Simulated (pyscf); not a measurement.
**Four-centre exchange: H₃C–Sn(CH₃)(CH₃)–CH₃ + ammonia (NH₃) -> methane (CH₄) + H₃C–Sn(CH₃)(CH₃)–NH₂**

Gas phase, singlet surface, charge 0. Bonds broken: C1–Sn2, N18–H19. Bonds formed: C1–H19, Sn2–N18. Single points on ωB97X-D3(BJ)/def2-SVP structures (PySCF, gas phase).

Transition state (Å):

```xyz
21

C      1.1290    -0.1644    -1.1973
Sn    -0.5987     0.0534     0.8755
C     -2.3716    -0.2445     2.0931
C     -0.7786     2.0579     0.1558
C      1.0332    -0.6058     2.0882
H      1.7909     0.4359    -0.5454
H      1.7678    -0.9899    -1.5701
H      0.8959     0.4775    -2.0692
H     -3.2888    -0.0270     1.5230
H     -2.4313    -1.2800     2.4644
H     -2.3455     0.4295     2.9649
H      0.2108     2.4696    -0.0841
H     -1.2787     2.6877     0.9072
H     -1.3843     2.0561    -0.7629
H      1.9018     0.0524     1.9470
H      1.3222    -1.6212     1.7786
H      0.7462    -0.6214     3.1501
N     -1.1559    -1.5027    -0.5999
H     -0.1465    -1.0829    -1.0392
H     -1.1528    -2.4761    -0.2898
H     -1.9879    -1.3394    -1.1694
```

One imaginary mode, 1110i cm⁻¹; descent along it reached the two sides named.

| bond | change | reactant side (Å) | saddle | product side |
|---|---|---|---|---|
| C1–Sn2 | breaks | 2.148 | 2.7 | 4.1 |
| N18–H19 | breaks | 1.020 | 1.178 | 2.564 |
| C1–H19 | forms | 3.5 | 1.580 | 1.100 |
| Sn2–N18 | forms | 3.2 | 2.216 | 2.053 |

Electronic energies relative to the separated reactants (eV):

```csv
level,barrier,reaction energy,reverse barrier
ωB97X-D3(BJ)/def2-TZVP,1.86,-0.24,2.10
PBE/def2-TZVP,1.69,-0.24,1.93
r²SCAN/def2-TZVP,1.71,-0.27,1.98
B3LYP-D3(BJ)/def2-TZVP,1.79,-0.26,2.06
PBE0-D3(BJ)/def2-TZVP,1.75,-0.21,1.96
M06-2X/def2-TZVP,1.71,-0.33,2.04
ωB97M-D3(BJ)/def2-TZVP,1.86,-0.24,2.09
HF/def2-TZVP,2.62,-0.31,2.93
```

With ωB97M-D3(BJ)/def2-TZVP energies and thermal terms (ideal gas, 1 atm, RRHO with modes under 100 cm⁻¹ raised to 100, one conformer, R ln 2 for chiral ones without a mode under 150 cm⁻¹), in eV:

```csv
T (K),ΔH‡,ΔG‡,ΔH,ΔG
298,1.75,2.17,-0.25,-0.29
600,1.77,2.59,-0.25,-0.32
900,1.81,2.99,-0.25,-0.35
1200,1.85,3.38,-0.25,-0.39
```

One saddle was located; it need not be the lowest between these sides. Elements past Kr carry the def2 core potentials, without spin-orbit coupling.
